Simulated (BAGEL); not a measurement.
**Si2NH7 (SMILES [SiH3]N[SiH3]): HF/STO-3G (density fitting with cc-pvqz-jkfit)**

What is the vertical ionisation energy of Si2NH7 at HF/STO-3G (density fitting with cc-pvqz-jkfit)? 

The calculation is run with BAGEL 1.2.2.

2 further runs of the same task are left out: 1 that didn't finish, 1 set aside as unsound or not needed.

**1. Starting point**

Si2NH7: 10 atoms, total charge 0, spin state singlet. As SMILES, `[SiH3]N[SiH3]`. Geometry: relaxed at PBE0-D4/def2-TZVP.

Bond lengths: Si1–N2 1.726 Å, N2–Si3 1.726 Å, Si1–H4 1.484 Å, Si1–H5 1.490 Å, Si1–H6 1.488 Å, N2–H7 1.011 Å, Si3–H8 1.484 Å, Si3–H9 1.488 Å, Si3–H10 1.490 Å. Some angles: Si1–N2–Si3 128.9°, Si1–N2–H7 115.5°, Si3–N2–H7 115.5°, N2–Si1–H4 107.4°, N2–Si1–H5 112.6°, N2–Si1–H6 110.9°, N2–Si3–H8 107.4°, N2–Si3–H9 110.9°, N2–Si3–H10 112.6°, H4–Si1–H5 109.0°.

**2. The energy at HF/STO-3G (density fitting with cc-pvqz-jkfit)**

Contents of calc.json:

```json
{ "bagel" : [

{
  "title" : "molecule",
  "basis" : "sto-3g",
  "df_basis" : "cc-pvqz-jkfit",
  "angstrom" : "true",
  "geometry" : [
    { "atom" : "Si", "xyz" : [   -1.042800,    0.758390,   -0.879990 ] },
    { "atom" : "N", "xyz" : [    0.119990,    0.500410,    0.368670 ] },
    { "atom" : "Si", "xyz" : [    0.995830,   -0.935260,    0.755390 ] },
    { "atom" : "H", "xyz" : [   -1.373610,   -0.567260,   -1.458240 ] },
    { "atom" : "H", "xyz" : [   -0.532280,    1.645360,   -1.962590 ] },
    { "atom" : "H", "xyz" : [   -2.274280,    1.393560,   -0.336440 ] },
    { "atom" : "H", "xyz" : [    0.361990,    1.317290,    0.912940 ] },
    { "atom" : "H", "xyz" : [    0.403090,   -2.042290,   -0.034740 ] },
    { "atom" : "H", "xyz" : [    0.897240,   -1.243020,    2.208320 ] },
    { "atom" : "H", "xyz" : [    2.444830,   -0.827180,    0.426680 ] }
  ]
},
{ "title" : "hf" },
{ "title" : "print", "file" : "orbitals.molden", "orbitals" : "true" }

]}
```

Command:

```sh
$ BAGEL_NUM_THREADS=1 BAGEL calc.json > calc.out
```

The log of the run:

```text
* using 1 threads per process

  ===============================================================
  ===============================================================

  *** Geometry ***

  { "atom" : "Si", "xyz" : [     -1.970606,      1.433149,     -1.662940 ] },
  { "atom" : "N", "xyz" : [      0.226748,      0.945638,      0.696685 ] },
  { "atom" : "Si", "xyz" : [      1.881846,     -1.767385,      1.427480 ] },
  { "atom" : "H", "xyz" : [     -2.595747,     -1.071966,     -2.755674 ] },
  { "atom" : "H", "xyz" : [     -1.005863,      3.109280,     -3.708758 ] },
  { "atom" : "H", "xyz" : [     -4.297766,      2.633447,     -0.635779 ] },
  { "atom" : "H", "xyz" : [      0.684062,      2.489317,      1.725207 ] },
  { "atom" : "H", "xyz" : [      0.761730,     -3.859369,     -0.065649 ] },
  { "atom" : "H", "xyz" : [      1.695538,     -2.348967,      4.173120 ] },
  { "atom" : "H", "xyz" : [      4.620059,     -1.563144,      0.806308 ] },

  Number of auxiliary basis functions:      759

  Since a DF basis is specified, we compute 2- and 3-index integrals:
    o Being stored without compression. Storage requirement is 0.005 GB

  Number of basis functions:       30
  Number of electrons      :       42

    * METHOD: MOLECULE                             0.68

  *** RHF ***

  === Nuclear Repulsion ===
   156.9035903748

      * DIIS with orbital gradients will be used.

  === RHF iteration (sto-3g) ===
      0       -629.00869884          0.01014716           0.04
      1       -629.04130076          0.00282774           0.03
      2       -629.04405784          0.00064081           0.03
      3       -629.04423570          0.00006388           0.03
      4       -629.04423847          0.00001424           0.03
      5       -629.04423862          0.00000182           0.03
      6       -629.04423863          0.00000025           0.03
      7       -629.04423863          0.00000005           0.03
      8       -629.04423863          0.00000001           0.03
      9       -629.04423863          0.00000000           0.03
    * SCF iteration converged.

    * Permanent dipole moment:
           (   -0.056977,    -0.134159,    -0.067916) a.u.

    * METHOD: HF                                   0.38

    * METHOD: PRINT                                0.00

  ===============================================================
```

Wall time 1.4 s (1 thread of Intel Xeon 6975P-C (Granite Rapids), shared host); peak memory 0.078 GiB.

**3. The doublet cation**

Contents of input.json:

```json
{ "bagel": [

{
  "title": "molecule",
  "basis": "sto-3g",
  "df_basis": "cc-pvqz-jkfit",
  "angstrom": true,
  "geometry": [
    { "atom": "Si", "xyz": [   -1.042800,    0.758390,   -0.879990 ] },
    { "atom": "N", "xyz": [    0.119990,    0.500410,    0.368670 ] },
    { "atom": "Si", "xyz": [    0.995830,   -0.935260,    0.755390 ] },
    { "atom": "H", "xyz": [   -1.373610,   -0.567260,   -1.458240 ] },
    { "atom": "H", "xyz": [   -0.532280,    1.645360,   -1.962590 ] },
    { "atom": "H", "xyz": [   -2.274280,    1.393560,   -0.336440 ] },
    { "atom": "H", "xyz": [    0.361990,    1.317290,    0.912940 ] },
    { "atom": "H", "xyz": [    0.403090,   -2.042290,   -0.034740 ] },
    { "atom": "H", "xyz": [    0.897240,   -1.243020,    2.208320 ] },
    { "atom": "H", "xyz": [    2.444830,   -0.827180,    0.426680 ] }
  ]
},
{
  "title": "uhf",
  "charge": 1,
  "nopen": 1
},
{
  "title": "print",
  "file": "orbitals.molden",
  "orbitals": true
}

]}
```

Command:

```sh
$ BAGEL_NUM_THREADS=1 BAGEL input.json > input.out
```

The log of the run:

```text
* using 1 threads per process

  ===============================================================
  ===============================================================

  *** Geometry ***

  { "atom" : "Si", "xyz" : [     -1.970606,      1.433149,     -1.662940 ] },
  { "atom" : "N", "xyz" : [      0.226748,      0.945638,      0.696685 ] },
  { "atom" : "Si", "xyz" : [      1.881846,     -1.767385,      1.427480 ] },
  { "atom" : "H", "xyz" : [     -2.595747,     -1.071966,     -2.755674 ] },
  { "atom" : "H", "xyz" : [     -1.005863,      3.109280,     -3.708758 ] },
  { "atom" : "H", "xyz" : [     -4.297766,      2.633447,     -0.635779 ] },
  { "atom" : "H", "xyz" : [      0.684062,      2.489317,      1.725207 ] },
  { "atom" : "H", "xyz" : [      0.761730,     -3.859369,     -0.065649 ] },
  { "atom" : "H", "xyz" : [      1.695538,     -2.348967,      4.173120 ] },
  { "atom" : "H", "xyz" : [      4.620059,     -1.563144,      0.806308 ] },

  Number of auxiliary basis functions:      759

  Since a DF basis is specified, we compute 2- and 3-index integrals:
    o Being stored without compression. Storage requirement is 0.005 GB

  Number of basis functions:       30
  Number of electrons      :       42

    * METHOD: MOLECULE                             0.39

  *** Open-shell HF ***

  === Nuclear Repulsion ===
   156.9035903748

      * DIIS with orbital gradients will be used.

  === UHF iteration (sto-3g) ===
      0       -628.78665902          0.02134768           0.06
      1       -628.84586909          0.00693787           0.05
      2       -628.85441677          0.00329755           0.06
      3       -628.85639966          0.00144499           0.06
      4       -628.85709872          0.00018611           0.05
      5       -628.85713063          0.00005704           0.05
      6       -628.85714006          0.00001213           0.05
      7       -628.85714367          0.00000743           0.05
      8       -628.85714437          0.00000094           0.05
      9       -628.85714441          0.00000040           0.05
     10       -628.85714443          0.00000015           0.05
     11       -628.85714443          0.00000003           0.05
     12       -628.85714443          0.00000001           0.05
     13       -628.85714443          0.00000001           0.05
    * SCF iteration converged.

    * S^2 (UHF) is 0.7633

    * Permanent dipole moment:
           (   -0.230875,    -0.700221,    -0.437418) a.u.

    * METHOD: UHF                                  0.83

    * METHOD: PRINT                                0.00

  ===============================================================
```

Run time: 1.6 s. Hardware: 1 thread of Intel Xeon 6975P-C (Granite Rapids), shared host; peak memory 0.078 GiB.

**4. Outcome**

Level: HF/STO-3G (density fitting with cc-pvqz-jkfit).

| quantity | value |
| --- | --- |
| singlet Si2NH7: total energy | -629.04424 Eh |
| singlet Si2NH7: dipole moment | 0.41 D |
| singlet Si2NH7: HOMO energy | -7.54 eV |
| singlet Si2NH7: LUMO energy | 12.34 eV |
| singlet Si2NH7: HOMO–LUMO gap | 19.89 eV |
| doublet cation: total energy | -628.85714 Eh |
| doublet cation: ⟨S²⟩ | 0.763 |
| vertical ionisation energy (to the doublet cation) | 5.091 eV |

What this shows: Removing an electron at fixed nuclei costs 5.09 eV (491 kJ/mol). The negative HOMO energy of the first species, 7.54 eV, lies 2.45 eV above that difference. In a minimal basis such a difference can be off by several eV, whatever the method.
